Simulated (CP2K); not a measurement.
# PM3 run of NH (imidogen), part 2 of 2

CP2K 2026.2.

## (3) The doublet anion at the same level

The input, molecule.xyz:

```xyz
2

N      0.000000     0.000000     0.000000
H      0.000000     0.000000     1.036210
```

The input, gas.inp:

```
&FORCE_EVAL
   METHOD QS
   &DFT
      CHARGE -1
      MULTIPLICITY 2
      UKS T
      # Quickstep
      &QS
         METHOD PM3
         EPS_DEFAULT 1.0E-10
         &SE
            &COULOMB
               CUTOFF [angstrom] 50
               RC_RANGE [angstrom] 0
            &END COULOMB
            &EXCHANGE
               CUTOFF [angstrom] 50
               RC_RANGE [angstrom] 0
            &END EXCHANGE
         &END SE
      &END QS
      &POISSON
         PERIODIC NONE
         POISSON_SOLVER ANALYTIC
      &END POISSON
      &SCF
         SCF_GUESS ATOMIC
         EPS_SCF 1.0E-06
         MAX_SCF 80
         ADDED_MOS 2
         &DIAGONALIZATION
            ALGORITHM STANDARD
         &END DIAGONALIZATION
         &MIXING
            METHOD DIRECT_P_MIXING
            ALPHA 0.4
         &END MIXING
      &END SCF
      &PRINT
         &MOMENTS
            PERIODIC F
            REFERENCE COM
            MAX_MOMENT 1
         &END MOMENTS
         &MO ON
            ENERGIES T
            OCCUPATION_NUMBERS T
            NDIGITS 6
            &EACH
               QS_SCF 0
            &END EACH
            ADD_LAST NUMERIC
         &END MO
         &HIRSHFELD OFF
         &END HIRSHFELD
      &END PRINT
   &END DFT
   # atoms, cell and kinds
   &SUBSYS
      # vacuum box
      &CELL
         ABC 12 12 13
         PERIODIC NONE
      &END CELL
      &TOPOLOGY
         COORD_FILE_NAME molecule.xyz
         COORD_FILE_FORMAT XYZ
         &CENTER_COORDINATES
         &END CENTER_COORDINATES
      &END TOPOLOGY
   &END SUBSYS
&END FORCE_EVAL
&GLOBAL
   PROJECT gas
   RUN_TYPE ENERGY
   PRINT_LEVEL MEDIUM
&END GLOBAL
```

The run is started by

```console
$ OMP_NUM_THREADS=1 cp2k.psmp -i gas.inp > gas.out 2>&1
```

Output:

```text
CP2K| version string:                                       CP2K version 2026.2
 CP2K| Input file name                                                   gas.inp

 GLOBAL| Basis set file name                                           BASIS_SET
 GLOBAL| Potential file name                                           POTENTIAL
 GLOBAL| Coordinate file name                                       molecule.xyz
 GLOBAL| Method name                                                        CP2K
 GLOBAL| Project name                                                        gas
 GLOBAL| Run type                                                         ENERGY
 GLOBAL| FFT library                                                       FFTW3
 GLOBAL| Diagonalization library                                       ScaLAPACK
 GLOBAL| Global print level                                               MEDIUM
 GLOBAL| Total number of message passing processes                             1
 GLOBAL| Number of threads for this process                                    1
 GLOBAL| CPU model name            Intel(R) Xeon(R) Platinum 8375C CPU @ 2.90GHz

 CELL| Volume [angstrom^3]:                                          1872.000000
 CELL| Vector a [angstrom]:      12.000     0.000     0.000   |a| =    12.000000
 CELL| Vector b [angstrom]:       0.000    12.000     0.000   |b| =    12.000000
 CELL| Vector c [angstrom]:       0.000     0.000    13.000   |c| =    13.000000
 CELL| Angle (b,c), alpha [degree]:                                    90.000000
 CELL| Angle (a,c), beta  [degree]:                                    90.000000
 CELL| Angle (a,b), gamma [degree]:                                    90.000000
 CELL| Numerically orthorhombic:                                             YES
 CELL| Periodicity                                                          NONE

 GENERATE|  Preliminary Number of Bonds generated:                             0
 GENERATE|  Achieved consistency in connectivity generation.

                                   2008 - 2015

 SEMIEMPIRICAL|                             Coulomb Integral cutoff/taper values
 SEMIEMPIRICAL| Cutoff [a.u.]                                             94.486
 SEMIEMPIRICAL| Taper  [a.u.]                                             94.486
 SEMIEMPIRICAL| Range  [a.u.]                                              0.000

 SEMIEMPIRICAL|                            Exchange Integral cutoff/taper values
 SEMIEMPIRICAL| Cutoff [a.u.]                                             94.486
 SEMIEMPIRICAL| Taper  [a.u.]                                             94.486
 SEMIEMPIRICAL| Range  [a.u.]                                              0.000

 *** WARNING in qs_environment.F:2210 :: More added MOs requested than     ***
 *** available. The full set of unoccupied MOs will be used. Use           ***
 *** 'ADDED_MOS -1' to always use all available MOs and to get rid of this ***
 *** warning.                                                              ***

 ATOMIC KIND INFORMATION

  1. Atomic kind: N                                     Number of atoms:       1

     Orbital Basis Set                                           Nitrogen_STO-6G

       Number of orbital shell sets:                                           2
       Number of orbital shells:                                               2
       Number of primitive Cartesian functions:                               12
       Number of Cartesian basis functions:                                    4
       Number of spherical basis functions:                                    4
       Norm type:                                                              2

     AE Potential information for                                       Nitrogen
       Gaussian exponent of the core charge distribution:               3.555556
       Electronic configuration (s p d ...):                       2   3   0   0

  2. Atomic kind: H                                     Number of atoms:       1

     Orbital Basis Set                                           Hydrogen_STO-6G

       Number of orbital shell sets:                                           1
       Number of orbital shells:                                               1
       Number of primitive Cartesian functions:                                6
       Number of Cartesian basis functions:                                    1
       Number of spherical basis functions:                                    1
       Norm type:                                                              2

     AE Potential information for                                       Hydrogen
       Gaussian exponent of the core charge distribution:              12.500000
       Electronic configuration (s p d ...):                       1   0   0   0

 MOLECULE KIND INFORMATION

 All atoms are their own molecule, skipping detailed information

 TOTAL NUMBERS AND MAXIMUM NUMBERS

  Total number of            - Atomic kinds:                                   2
                             - Atoms:                                          2
                             - Shell sets:                                     3
                             - Shells:                                         3
                             - Primitive Cartesian functions:                 18
                             - Cartesian basis functions:                      5
                             - Spherical basis functions:                      5

  Maximum angular momentum of the orbital basis functions:                     1

 MODULE QUICKSTEP: ATOMIC COORDINATES IN ANGSTROM

   Atom Kind Element         X             Y             Z       Z(eff)     Mass
      1    1 N     7      6.000000      6.000000      5.981895   5.0000  14.0067
      2    2 H     1      6.000000      6.000000      7.018105   1.0000   1.0079

 SCF PARAMETERS         Density guess:                                    ATOMIC
                        --------------------------------------------------------
                        max_scf:                                              80
                        max_scf_history:                                       0
                        max_diis:                                              4
                        --------------------------------------------------------
                        eps_scf:                                        1.00E-06
                        eps_scf_history:                                0.00E+00
                        eps_diis:                                       1.00E-01
                        eps_eigval:                                     1.00E-05
                        --------------------------------------------------------
                        level_shift [a.u.]:                             0.000000
                        added MOs                                         1    2
                        --------------------------------------------------------
                        Mixing method:                           DIRECT_P_MIXING
                        --------------------------------------------------------
                        No outer SCF

 PW_GRID| Information for grid number                                          1
 PW_GRID| Cutoff [a.u.]                                                      1.0
 PW_GRID| spherical cutoff:                                                   NO
 PW_GRID|   Bounds   1             -6       5                Points:          12
 PW_GRID|   Bounds   2             -6       5                Points:          12
 PW_GRID|   Bounds   3             -6       5                Points:          12
 PW_GRID| Volume element (a.u.^3)   7.311         Volume (a.u.^3)     12632.8823
 PW_GRID| Grid span                                                    FULLSPACE

 POISSON| Solver                                                        ANALYTIC
 POISSON| Periodicity                                                       NONE

 Extrapolation method: initial_guess

 Spin 1

 Number of electrons:                                                          4
 Number of occupied orbitals:                                                  4
 Number of molecular orbitals:                                                 5

 Spin 2

 Number of electrons:                                                          3
 Number of occupied orbitals:                                                  3
 Number of molecular orbitals:                                                 5

 Number of orbital functions:                                                  5
 Number of independent orbital functions:                                      5

 SCF WAVEFUNCTION OPTIMIZATION

  Step     Update method      Time    Convergence         Total energy    Change
  ------------------------------------------------------------------------------
     1 P_Mix/Diag. 0.40E+00    0.0     0.72500000        -5.4464430769 -5.45E+00
     2 P_Mix/Diag. 0.40E+00    0.0     0.43500000        -5.7500078288 -3.04E-01
     3 P_Mix/Diag. 0.40E+00    0.0     0.26100000        -5.9878275586 -2.38E-01
     4 P_Mix/Diag. 0.40E+00    0.0     0.15660000        -6.1506773857 -1.63E-01
     5 P_Mix/Diag. 0.40E+00    0.0     0.09396000        -6.2556967455 -1.05E-01
     6 DIIS/Diag.  0.22E-02    0.0     0.05637600        -6.3213667614 -6.57E-02
     7 DIIS/Diag.  0.30E-02    0.0     0.00008006        -6.4237149261 -1.02E-01
     8 DIIS/Diag.  0.31E-02    0.0     0.01065600        -6.4237140923  8.34E-07
     9 DIIS/Diag.  0.56E-03    0.0     0.00295035        -6.4237471989 -3.31E-05
    10 DIIS/Diag.  0.56E-04    0.0     0.00030025        -6.4237503590 -3.16E-06
    11 DIIS/Diag.  0.18E-04    0.0     0.00005058        -6.4237504098 -5.09E-08
    12 DIIS/Diag.  0.71E-05    0.0     0.00003042        -6.4237504113 -1.54E-09
    13 DIIS/Diag.  0.99E-07    0.0     0.00000011        -6.4237504116 -2.65E-10

  *** SCF run converged in    13 steps ***

  Core-core repulsion energy [eV]:                             52.58734308520899
  Core Hamiltonian energy [eV]:                              -311.55227330041464
  Two-electron integral energy [eV]:                          168.33158393220046
  Electronic energy [eV]:                                    -227.38648133431442

  Total energy [eV]:                                         -174.79913824910545

  Atomic reference energy [eV]:                               177.84659627088655
  Heat of formation [kcal/mol]:                                70.27605704494657

 MO| ALPHA EIGENVALUES AND OCCUPATION NUMBERS
 MO|
 MO|  Index      Eigenvalue [a.u.]        Eigenvalue [eV]             Occupation
 MO|      1              -0.547761             -14.905344               1.000000
 MO|      2              -0.131787              -3.586113               1.000000
 MO|      3              -0.067420              -1.834604               1.000000
 MO|      4              -0.032604              -0.887209               1.000000
 MO|      5               0.479735              13.054265               0.000000
 MO| Sum:                                                               4.000000
 MO| E(Fermi):           -0.032604 a.u.         -0.887209 eV
 MO| Band gap:            0.512340 a.u.         13.941474 eV

 MO| BETA EIGENVALUES AND OCCUPATION NUMBERS
 MO|
 MO|  Index      Eigenvalue [a.u.]        Eigenvalue [eV]             Occupation
 MO|      1              -0.518372             -14.105608               1.000000
 MO|      2              -0.112658              -3.065588               1.000000
 MO|      3              -0.014568              -0.396413               1.000000
 MO|      4               0.365184               9.937167               0.000000
 MO|      5               0.488112              13.282213               0.000000
 MO| Sum:                                                               3.000000
 MO| E(Fermi):           -0.014568 a.u.         -0.396413 eV
 MO| Band gap:            0.379752 a.u.         10.333579 eV

 POPULATION ANALYSIS

 # Atom  Element  Kind  Atomic population (alpha,beta)   Net charge  Spin moment
      1     N        1           3.500572     2.467701    -0.968273     1.032871
      2     H        2           0.499428     0.532299    -0.031727    -0.032871
 # Total charge and spin         4.000000     3.000000    -1.000000

 SE_DIPOLE| Dipole type                                             non-periodic
 SE_DIPOLE| Moment [a.u.]          -0.00000000       0.00000000      -0.50532348
 SE_DIPOLE| Moment [Debye]         -0.00000000       0.00000000      -1.28440406
 SE_DIPOLE| Derivative [a.u.]       0.00000000       0.00000000       0.00000000

 ENERGY| Total FORCE_EVAL ( QS ) energy [hartree]             -6.423750411612728

 MEMORY| Estimated peak process memory [MiB]                                 187

 -------------------------------------------------------------------------------
 ----                             MULTIGRID INFO                            ----
 -------------------------------------------------------------------------------
 total grid count     :           342              cutoff [a.u.]            1.00

 -------------------------------------------------------------------------------
 -                                                                             -
 -                                T I M I N G                                  -
 -                                                                             -
 -------------------------------------------------------------------------------
 SUBROUTINE                       CALLS  ASD         SELF TIME        TOTAL TIME
                                MAXIMUM       AVERAGE  MAXIMUM  AVERAGE  MAXIMUM
 CP2K                                 1  1.0    0.004    0.004    0.044    0.044
 qs_energies                          1  2.0    0.000    0.000    0.034    0.034
 scf_env_do_scf                       1  3.0    0.000    0.000    0.033    0.033
 scf_env_do_scf_inner_loop           13  4.0    0.001    0.001    0.033    0.033
 qs_scf_new_mos                      13  5.0    0.000    0.000    0.026    0.026
 calculate_dm_sparse                 26  6.0    0.000    0.000    0.016    0.016
 cp_dbcsr_plus_fm_fm_t               26  7.0    0.000    0.000    0.015    0.015
 dbcsr_multiply_generic              26  8.0    0.001    0.001    0.011    0.011
 make_m2s                            52  9.0    0.000    0.000    0.007    0.007
 qs_ks_update_qs_env                 13  5.0    0.000    0.000    0.006    0.006
 rebuild_ks_matrix                   13  6.0    0.000    0.000    0.005    0.005
 build_se_fock_matrix                13  7.0    0.000    0.000    0.005    0.005
 build_fock_matrix_coulomb           13  8.0    0.000    0.000    0.005    0.005
 dbcsr_complete_redistribute         78  8.3    0.002    0.002    0.004    0.004
 copy_dbcsr_to_fm                    26  6.0    0.000    0.000    0.004    0.004
 -------------------------------------------------------------------------------

 -------------------------------------------------------------------------------
```

Run time: 0.91 s. Hardware: 1 thread of Intel Xeon Platinum 8375C at 2.90GHz (Ice Lake), shared host; peak memory 0.19 GiB.

## (4) Summary of results

This closing draws on all 2 parts.

At PM3:

| quantity | value |
| --- | --- |
| triplet NH: total energy | -6.41595 Eh |
| triplet NH: dipole moment | 1.57 D |
| triplet NH: HOMO energy (highest over α and β) | -11.81 eV |
| triplet NH: LUMO energy (lowest over α and β) | -0.01 eV |
| triplet NH: heat of formation | 75.2 kcal/mol |
| doublet anion: total energy | -6.42375 Eh |
| doublet anion: HOMO energy (highest over α and β) | -0.40 eV |
| doublet anion: LUMO energy (lowest over α and β) | 9.94 eV |
| doublet anion: heat of formation | 70.3 kcal/mol |
| vertical electron affinity (to the doublet anion) | 0.212 eV |

**Reading.** At fixed nuclei the extra electron is bound by 0.21 eV (20.5 kJ/mol). A minimal valence basis can't be trusted even for the sign of an electron affinity.
